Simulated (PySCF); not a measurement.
# AlClO (SMILES [O]=[Al][Cl]): r2SCAN/STO-3G

What is the vertical singlet–triplet gap of AlClO at r2SCAN/STO-3G? Input form: a Python script.

Program for the calculation: PySCF 2.14.0.

7 further runs of the same task are left out: 7 set aside as unsound or not needed.

## Step 1: The system as given

AlClO: 3 atoms, total charge 0, spin state singlet. SMILES: `[O]=[Al][Cl]`. The shape comes from GFN2-xTB, which is rough for such elements, and wasn't checked as a minimum.

Bond lengths: O1–Al2 1.566 Å, Al2–Cl3 2.014 Å. Angles: O1–Al2–Cl3 180.0°.

## Step 2: A single-point energy at r2SCAN/STO-3G

start.xyz reads:

```xyz
3

O      0.107470     1.694260     0.245960
Al     0.009340     0.147220     0.021380
Cl    -0.116820    -1.841490    -0.267330
```

calc.py reads:

```python
from pyscf import gto, dft

molecule = gto.M(
    atom='start.xyz',
    charge=0,
    basis='sto-3g',
    max_memory=1860,
    verbose=3,
    spin=0,
)

mf = dft.RKS(molecule)
mf.xc = 'r2scan'
mf.conv_tol = 1e-10
mf.grids.level = 5
mf.kernel()
if not mf.converged:
    mf = mf.newton().run(mf.mo_coeff, mf.mo_occ)

e_final = mf.e_tot
print('E = %.10f Eh' % e_final)
```

Started as:

```bash
$ OMP_NUM_THREADS=1 python calc.py
```

The program printed:

```text
converged SCF energy = -768.843027441604
E = -768.8430274416 Eh
```

Run time: 4.2 s. Hardware: 1 thread of Arm Neoverse V1, shared host; peak memory 0.21 GiB.

## Step 3: The triplet at the same level

run.py reads:

```python
from pyscf import gto, dft

system = gto.M(
    atom=[
    ('O', (0.107470, 1.694260, 0.245960)),
    ('Al', (0.009340, 0.147220, 0.021380)),
    ('Cl', (-0.116820, -1.841490, -0.267330)),
],
    max_memory=1860,
    verbose=4,
    spin=2,
    basis='sto-3g',
)

myscf = dft.UKS(system)
myscf.xc = 'r2scan'
myscf.grids.level = 5
myscf.conv_tol = 1e-10
myscf.kernel()
if not myscf.converged:
    myscf = myscf.newton().run(myscf.mo_coeff, myscf.mo_occ)

energy = myscf.e_tot
print('E(%s) = %.9f' % ('R2SCAN', energy))
```

Started as:

```bash
$ OMP_NUM_THREADS=1 python run.py
```

The program printed:

```text
PySCF version 2.14.0

[INPUT] num. atoms = 3
[INPUT] num. electrons = 38
[INPUT] charge = 0
[INPUT] spin (= nelec alpha-beta = 2S) = 2
[INPUT] symmetry False subgroup None
[INPUT] Mole.unit = angstrom
[INPUT] Symbol           X                Y                Z      unit          X                Y                Z       unit  Magmom
[INPUT]  1 O      0.107470000000   1.694260000000   0.245960000000 AA    0.203088866607   3.201687383806   0.464797037598 Bohr   0.0
[INPUT]  2 Al     0.009340000000   0.147220000000   0.021380000000 AA    0.017650042003   0.278205480058   0.040402344543 Bohr   0.0
[INPUT]  3 Cl    -0.116820000000  -1.841490000000  -0.267330000000 AA   -0.220757805872  -3.479911761125  -0.505180484880 Bohr   0.0

nuclear repulsion = 113.321164840881
number of shells = 13
number of NR pGTOs = 69
number of NR cGTOs = 23
basis = sto-3g
ecp = {}

[... 38 lines left out ...]
[... the frontier-level lines of each cycle are left out ...]
[... 11 lines left out ...]
[... 11 lines left out ...]
[... 11 lines left out ...]
[... 11 lines left out ...]
[... 5 lines left out ...]

cycle= 10 E= -768.705170362078  delta_E= -1.67e-10  |g|= 2.87e-06  |ddm|= 4.57e-05


cycle= 11 E= -768.705170362192  delta_E= -1.14e-10  |g|= 2.86e-06  |ddm|= 3.09e-05


cycle= 12 E= -768.705170362223  delta_E= -3.17e-11  |g|= 2.86e-06  |ddm|= 8.72e-06


Extra cycle  E= -768.705170362396  delta_E= -1.73e-10  |g|= 2.87e-06  |ddm|= 4.68e-05
converged SCF energy = -768.705170362396  <S^2> = 2.0019715  2S+1 = 3.0013141
E(R2SCAN) = -768.705170362
```

Wall time 7.8 s (1 thread of Arm Neoverse V1, shared host); peak memory 0.23 GiB.

## Step 4: Summary of results

Level: r2SCAN/STO-3G.

| quantity | value |
| --- | --- |
| singlet: total energy | -768.84303 Eh |
| singlet: dipole moment | 0.20 D |
| singlet: HOMO energy | -2.62 eV |
| singlet: LUMO energy | 1.88 eV |
| singlet: HOMO–LUMO gap | 4.50 eV |
| triplet: total energy | -768.70517 Eh |
| triplet: dipole moment | 2.57 D |
| triplet: ⟨S²⟩ | 2.002 |
| vertical energy of the triplet above the singlet | 3.751 eV |

**Reading.** At this shape the triplet lies 3.75 eV (362 kJ/mol) above the singlet. In a minimal basis such a difference can be off by several eV, whatever the method.
